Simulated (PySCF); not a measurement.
Predicted microwave data (B3LYP/def2-SVPD in PySCF (dipole) on a GFN2-xTB geometry, gas phase) for one isomer of C4H5N:

| Property | Result |
| --- | --- |
| Rotational constants | A = 16007, B = 3526, C = 3341 MHz |
| Dipole components | \|μa\| = 4.25 D, \|μb\| = 0.00 D, \|μc\| = 0.93 D |
| Inertial defect | -23.64 u·Å² |
| κ | -0.97 |

Question: Which candidate fits, each taken in the one conformer that was computed?
A. `C#C/C=N/C`
B. `c1ccc[nH]1`
C. `N#CC1CC1`

Answer: C. It is N#CC1CC1, a near-prolate asymmetric top, point group Cs. The candidates at the same level (rigid rotor, commonest isotopes):

```
    SMILES  A (MHz)  B (MHz)  C (MHz)  μa (D)  μb (D)  μc (D)  Δ (u·Å²)  point group                        rotor
c1cc[nH]c1     9383     9122     4625    1.88    0.00    0.00      0.00          C2v               asymmetric top
  N#CC1CC1    16007     3526     3341    4.25    0.00    0.93    -23.64           Cs  near-prolate asymmetric top
 C#C/C=N/C    46070     2413     2326    0.30    1.32    0.00     -3.12           Cs  near-prolate asymmetric top
```

`c1cc[nH]c1` has B 159 % too high; `C#C/C=N/C` has A 188 % too high. In the right answer the mirror of this Cs structure is the ac plane, so μb vanishes by symmetry. No structure here is proved a minimum.

Run times: 3 timed runs behind this (TDDFT B3LYP/def2-SVPD; inputs of 10 atoms) needed 7.7 to 14 s of wall time each, on one thread (processor not recorded).
